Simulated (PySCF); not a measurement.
Compound: C3H7P.
Atom-mapped SMILES: `[CH3:1][C@@H:2]1[CH2:3][PH:4]1` (hydrogens: H5, H6, H7 on C1; H8 on C2; H9, H10 on C3; H11 on P4)

Method: PBE0-D3(BJ)/def2-SVP geometry optimisation, gas phase (PySCF); density fitting, grid level 1; the optimiser is geomeTRIC in internal coordinates, started from a GFN2-xTB structure with every atom displaced at random (about 0.01 Å).

Step 0: E = -12500.7302 eV
```
atom  x, y, z in Å  |  force x, y, z in eV/Å
C1      1.3332    0.0180   -0.1936   -1.761   1.681  -0.440
C2      0.0363   -0.0009    0.6083    0.674  -0.514  -0.794
C3     -1.1352   -0.8314    0.1353    0.630   0.608   1.151
P4     -1.4134    0.9924    0.1041   -1.011   0.385   1.200
H5      1.0905    0.0044   -1.2742    0.204  -0.061   0.175
H6      1.9340   -0.8096    0.0481    1.155  -1.524   0.378
H7      1.8874    0.9479    0.0129    0.076  -0.097  -0.041
H8      0.2275    0.0034    1.6780   -0.179  -0.008   0.422
H9     -1.6590   -1.3926    0.9056   -0.278  -0.127   0.066
H10    -1.0254   -1.3389   -0.7969    0.073  -0.507  -0.890
H11    -1.0364    1.1540   -1.2086    0.420   0.164  -1.228
```

Step 1: E = -12500.8666 eV
```
atom  x, y, z in Å  |  force x, y, z in eV/Å
C1      1.3132    0.0327   -0.1990    0.390  -0.464   0.163
C2      0.0480   -0.0028    0.6077   -0.126  -0.009   0.182
C3     -1.1076   -0.8314    0.1609    0.109  -0.121  -0.234
P4     -1.4554    0.9978    0.1310    0.046   0.135  -0.296
H5      1.0985   -0.0094   -1.2756   -0.023   0.027  -0.081
H6      1.9601   -0.8458    0.0473   -0.265   0.360  -0.108
H7      1.9015    0.9396   -0.0017    0.007   0.056  -0.001
H8      0.2032    0.0164    1.6967    0.018   0.013  -0.090
H9     -1.6686   -1.4080    0.9035    0.014   0.015   0.015
H10    -1.0035   -1.3420   -0.8073   -0.074   0.063   0.143
H11    -1.0501    1.1997   -1.2446   -0.096  -0.076   0.307
```

**Question.** Estimate the geometry and energy of step 2. (The exact step hangs on the optimiser's Hessian estimate; all steps are aligned on step 1, rigid shifts and turns removed.)

**Answer.** E = -12500.8748 eV, largest force 0.153 eV/Å
```
atom  x, y, z in Å  |  force x, y, z in eV/Å
C1      1.3192    0.0295   -0.1968    0.101  -0.110   0.031
C2      0.0478   -0.0038    0.6070   -0.043  -0.009  -0.011
C3     -1.1075   -0.8311    0.1574    0.053  -0.034  -0.028
P4     -1.4545    1.0000    0.1275   -0.006   0.050  -0.040
H5      1.1059   -0.0070   -1.2766   -0.005   0.024   0.002
H6      1.9588   -0.8402    0.0458   -0.065   0.072  -0.019
H7      1.9056    0.9389    0.0034   -0.014   0.012  -0.008
H8      0.2037    0.0173    1.6933    0.005   0.001  -0.004
H9     -1.6669   -1.4047    0.9031    0.002   0.007   0.014
H10    -1.0148   -1.3405   -0.8076   -0.020   0.004   0.012
H11    -1.0577    1.1884   -1.2376   -0.007  -0.017   0.052
```

The energy changes by -0.0081 eV. The first-order estimate −F·Δx gives -0.0137 eV and the mean of the old and new forces, exact on a quadratic surface, -0.0082 eV. The step makes an angle of 56° with the force vector and moves no atom by more than 0.015 Å.

What follows is the cost of the whole optimisation. Hardware: one thread of an Arm Neoverse V1, on a shared host. Cost: 14 s of wall time, 0.39 GiB resident at most.
